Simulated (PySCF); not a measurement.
**The electron affinity along the halogens**

Calculated with PySCF 2.14 from differences of total energies of unrestricted determinants, without spin-orbit coupling. Values in eV. The last column holds reference values (measured affinities from photodetachment; the arrow runs from anion to atom). Unmarked ones compare directly (S terms, centres of terms, or small fine structure); those marked * lie between the lowest fine-structure levels and include a spin-orbit shift.

```
                                                                                       element                 configurations    UHF    LDA    PBE   PBE0  r2SCAN  SCS-MP2 (valence)  reference
     F (aug-cc-pVQZ with one added diffuse shell each of s, p, d, f, g type, non-relativistic)            [Ne] → [He] 2s2 2p5  1.180  4.142  3.677  3.243   3.314              3.544      3.401
Cl (aug-cc-pV(Q+d)Z with one added diffuse shell each of s, p, d, f, g type, non-relativistic)            [Ar] → [Ne] 3s2 3p5  2.370  3.933  3.652  3.567   3.609              3.640    3.613 *
Br (aug-cc-pVQZ-PP with one added diffuse shell each of s, p, d, f, g type with ECP10MDF, ECP)       [Kr] → [Ar] 3d10 4s2 4p5  2.337  3.712  3.440  3.394   3.453              3.428    3.364 *
 I (aug-cc-pVQZ-PP with one added diffuse shell each of s, p, d, f, g type with ECP28MDF, ECP)       [Xe] → [Kr] 4d10 5s2 5p5  2.295  3.507  3.248  3.237   3.258              3.239    3.059 *
At (aug-cc-pVQZ-PP with one added diffuse shell each of s, p, d, f, g type with ECP60MDF, ECP)  [Rn] → [Xe] 4f14 5d10 6s2 6p5  2.117  3.343  3.071  3.050   3.054              3.020    2.416 *
```

The highest occupied level of the anion is positive for F⁻ at LDA, PBE, r2SCAN; Cl⁻ at LDA, PBE, r2SCAN; Br⁻ at PBE, so there the basis helps to hold the electron.

"Valence" correlates the outer s and p shells and, in groups 3 to 12 and the f block, the outer d or f shell, open or full, or the next shell where the ion has no valence electron left; the wider scheme adds the next inner shell.
